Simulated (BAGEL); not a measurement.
# C4H9ClO (2-chloroethyl ethyl ether): HF/STO-3G (density fitting with cc-pvqz-jkfit)

Aim: the vertical singlet–triplet gap of C4H9ClO (2-chloroethyl ethyl ether) at HF/STO-3G (density fitting with cc-pvqz-jkfit), from 2 runs. 

The calculation is run with BAGEL 1.2.2.

1 further run of the same task is left out (set aside as unsound or not needed). Runs told in other sessions of the task aren't counted.

## 1. The structure to begin with

C4H9ClO: 15 atoms, total charge 0, spin state singlet. SMILES: `CCOCCCl`. Geometry: relaxed at PBE0-D4/def2-TZVP. This is one conformer, not always the lowest.

Bond lengths: C1–C2 1.507 Å, C2–O3 1.411 Å, O3–C4 1.402 Å, C4–C5 1.517 Å, C5–Cl6 1.780 Å, C1–H7 1.092 Å, C1–H8 1.092 Å, C1–H9 1.092 Å, C2–H10 1.099 Å, C2–H11 1.100 Å, C4–H12 1.098 Å, C4–H13 1.092 Å, C5–H14 1.089 Å, C5–H15 1.089 Å. Some angles: C1–C2–O3 108.5°, C2–O3–C4 114.3°, O3–C4–C5 111.3°, C4–C5–Cl6 109.9°, C1–C2–H10 110.2°, C1–C2–H11 110.7°, O3–C2–H10 110.9°, O3–C2–H11 109.5°, C2–C1–H7 110.6°, C2–C1–H8 110.5°.

## 2. The energy at HF/STO-3G (density fitting with cc-pvqz-jkfit)

Input file calc.json:

```json
{ "bagel": [

{
  "title": "molecule",
  "basis": "sto-3g",
  "df_basis": "cc-pvqz-jkfit",
  "angstrom": true,
  "geometry": [
    { "atom": "C", "xyz": [    0.446910,   -2.343120,   -0.072080 ] },
    { "atom": "C", "xyz": [    0.664010,   -0.853380,   -0.015630 ] },
    { "atom": "O", "xyz": [   -0.448870,   -0.216840,   -0.605540 ] },
    { "atom": "C", "xyz": [   -0.352230,    1.181190,   -0.659050 ] },
    { "atom": "C", "xyz": [   -0.804940,    1.814990,    0.643150 ] },
    { "atom": "Cl", "xyz": [   -0.701940,    3.587860,    0.523300 ] },
    { "atom": "H", "xyz": [   -0.452990,   -2.621690,    0.479450 ] },
    { "atom": "H", "xyz": [    0.331820,   -2.674280,   -1.105750 ] },
    { "atom": "H", "xyz": [    1.298130,   -2.867000,    0.367880 ] },
    { "atom": "H", "xyz": [    0.793480,   -0.528730,    1.026570 ] },
    { "atom": "H", "xyz": [    1.577870,   -0.572640,   -0.559900 ] },
    { "atom": "H", "xyz": [    0.671920,    1.501350,   -0.892950 ] },
    { "atom": "H", "xyz": [   -1.001940,    1.520450,   -1.469010 ] },
    { "atom": "H", "xyz": [   -0.179950,    1.514470,    1.482950 ] },
    { "atom": "H", "xyz": [   -1.841280,    1.557350,    0.856610 ] }
  ]
},
{
  "title": "hf"
},
{
  "title": "print",
  "file": "orbitals.molden",
  "orbitals": true
}

]}
```

Command:

```console
$ BAGEL_NUM_THREADS=1 BAGEL calc.json > calc.out
```

Log:

```text
* using 1 threads per process

  ===============================================================
  ===============================================================

  *** Geometry ***

  { "atom" : "C", "xyz" : [      0.844538,     -4.427855,     -0.136211 ] },
  { "atom" : "C", "xyz" : [      1.254797,     -1.612654,     -0.029536 ] },
  { "atom" : "O", "xyz" : [     -0.848241,     -0.409768,     -1.144305 ] },
  { "atom" : "C", "xyz" : [     -0.665618,      2.232126,     -1.245424 ] },
  { "atom" : "C", "xyz" : [     -1.521116,      3.429834,      1.215377 ] },
  { "atom" : "Cl", "xyz" : [     -1.326474,      6.780073,      0.988894 ] },
  { "atom" : "H", "xyz" : [     -0.856027,     -4.954276,      0.906029 ] },
  { "atom" : "H", "xyz" : [      0.627049,     -5.053657,     -2.089565 ] },
  { "atom" : "H", "xyz" : [      2.453110,     -5.417845,      0.695192 ] },
  { "atom" : "H", "xyz" : [      1.499460,     -0.999155,      1.939936 ] },
  { "atom" : "H", "xyz" : [      2.981742,     -1.082133,     -1.058058 ] },
  { "atom" : "H", "xyz" : [      1.269745,      2.837140,     -1.687431 ] },
  { "atom" : "H", "xyz" : [     -1.893392,      2.873234,     -2.776027 ] },
  { "atom" : "H", "xyz" : [     -0.340056,      2.861934,      2.802369 ] },
  { "atom" : "H", "xyz" : [     -3.479515,      2.942965,      1.618758 ] },

  Number of auxiliary basis functions:     1137

  Since a DF basis is specified, we compute 2- and 3-index integrals:
    o Being stored without compression. Storage requirement is 0.017 GB

  Number of basis functions:       43
  Number of electrons      :       58

    * METHOD: MOLECULE                             1.56

  *** RHF ***

  === Nuclear Repulsion ===
   294.6779318045

      * DIIS with orbital gradients will be used.

  === RHF iteration (sto-3g) ===
      0       -683.18565991          0.01273220           0.14
      1       -683.28401672          0.00371849           0.13
      2       -683.29212356          0.00075354           0.13
      3       -683.29268275          0.00006539           0.13
      4       -683.29268800          0.00002049           0.13
      5       -683.29268853          0.00000443           0.15
      6       -683.29268856          0.00000135           0.14
      7       -683.29268856          0.00000038           0.14
      8       -683.29268856          0.00000007           0.14
      9       -683.29268856          0.00000002           0.13
     10       -683.29268856          0.00000001           0.13
    * SCF iteration converged.

    * Permanent dipole moment:
           (   -0.371616,     0.787047,    -0.185686) a.u.

    * METHOD: HF                                   1.76

    * METHOD: PRINT                                0.00

  ===============================================================
```

It took 3.6 s on 1 thread of Arm Neoverse V2, shared host; peak memory 0.14 GiB.

## 3. The triplet, same level

Input file input.json:

```json
{ "bagel" : [

{
  "title" : "molecule",
  "basis" : "sto-3g",
  "df_basis" : "cc-pvqz-jkfit",
  "angstrom" : true,
  "geometry" : [
    { "atom" : "C", "xyz" : [       0.446910,      -2.343120,      -0.072080 ] },
    { "atom" : "C", "xyz" : [       0.664010,      -0.853380,      -0.015630 ] },
    { "atom" : "O", "xyz" : [      -0.448870,      -0.216840,      -0.605540 ] },
    { "atom" : "C", "xyz" : [      -0.352230,       1.181190,      -0.659050 ] },
    { "atom" : "C", "xyz" : [      -0.804940,       1.814990,       0.643150 ] },
    { "atom" : "Cl", "xyz" : [      -0.701940,       3.587860,       0.523300 ] },
    { "atom" : "H", "xyz" : [      -0.452990,      -2.621690,       0.479450 ] },
    { "atom" : "H", "xyz" : [       0.331820,      -2.674280,      -1.105750 ] },
    { "atom" : "H", "xyz" : [       1.298130,      -2.867000,       0.367880 ] },
    { "atom" : "H", "xyz" : [       0.793480,      -0.528730,       1.026570 ] },
    { "atom" : "H", "xyz" : [       1.577870,      -0.572640,      -0.559900 ] },
    { "atom" : "H", "xyz" : [       0.671920,       1.501350,      -0.892950 ] },
    { "atom" : "H", "xyz" : [      -1.001940,       1.520450,      -1.469010 ] },
    { "atom" : "H", "xyz" : [      -0.179950,       1.514470,       1.482950 ] },
    { "atom" : "H", "xyz" : [      -1.841280,       1.557350,       0.856610 ] }
  ]
},

{ "title" : "uhf", "nopen" : 2 },

{ "title" : "print", "file" : "orbitals.molden", "orbitals" : true }

]}
```

Command:

```console
$ BAGEL_NUM_THREADS=1 BAGEL input.json > input.out
```

Log:

```text
* using 1 threads per process

  ===============================================================
  ===============================================================

  *** Geometry ***

  { "atom" : "C", "xyz" : [      0.844538,     -4.427855,     -0.136211 ] },
  { "atom" : "C", "xyz" : [      1.254797,     -1.612654,     -0.029536 ] },
  { "atom" : "O", "xyz" : [     -0.848241,     -0.409768,     -1.144305 ] },
  { "atom" : "C", "xyz" : [     -0.665618,      2.232126,     -1.245424 ] },
  { "atom" : "C", "xyz" : [     -1.521116,      3.429834,      1.215377 ] },
  { "atom" : "Cl", "xyz" : [     -1.326474,      6.780073,      0.988894 ] },
[... 7 lines of this table left out ...]
  { "atom" : "H", "xyz" : [     -0.340056,      2.861934,      2.802369 ] },
  { "atom" : "H", "xyz" : [     -3.479515,      2.942965,      1.618758 ] },

  Number of auxiliary basis functions:     1137

  Since a DF basis is specified, we compute 2- and 3-index integrals:
    o Being stored without compression. Storage requirement is 0.017 GB

  Number of basis functions:       43
  Number of electrons      :       58

    * METHOD: MOLECULE                             1.61

  *** Open-shell HF ***

  === Nuclear Repulsion ===
   294.6779318045

      * DIIS with orbital gradients will be used.

  === UHF iteration (sto-3g) ===
      0       -682.81883534          0.02059404           0.32
      1       -682.92298401          0.00682694           0.31
      2       -682.93607008          0.00345366           0.34
      3       -682.93922114          0.00161236           0.32
      4       -682.94168370          0.00122467           0.32
      5       -682.94293984          0.00083529           0.31
[... 47 lines of this table left out ...]
     53       -682.95030245          0.00000001           0.32
     54       -682.95030245          0.00000001           0.30
    * SCF iteration converged.

    * S^2 (UHF) is 2.0102

    * Permanent dipole moment:
           (   -0.482593,     2.214781,     0.233136) a.u.

    * METHOD: UHF                                 17.53

    * METHOD: PRINT                                0.00

  ===============================================================
```

Run time: 20 s. Hardware: 1 thread of Arm Neoverse V2, shared host; peak memory 0.14 GiB.

## 4. Outcome

Level: HF/STO-3G (density fitting with cc-pvqz-jkfit).

| quantity | value |
| --- | --- |
| singlet: total energy | -683.29269 Eh |
| singlet: dipole moment | 2.26 D |
| singlet: HOMO energy | -9.22 eV |
| singlet: LUMO energy | 9.94 eV |
| singlet: HOMO–LUMO gap | 19.16 eV |
| triplet: total energy | -682.95030 Eh |
| triplet: dipole moment | 5.79 D |
| triplet: ⟨S²⟩ | 2.010 |
| vertical energy of the triplet above the singlet | 9.317 eV |

In words: At this shape the triplet lies 9.32 eV (215 kcal/mol) above the singlet. In a minimal basis such a difference can be off by several eV, whatever the method.
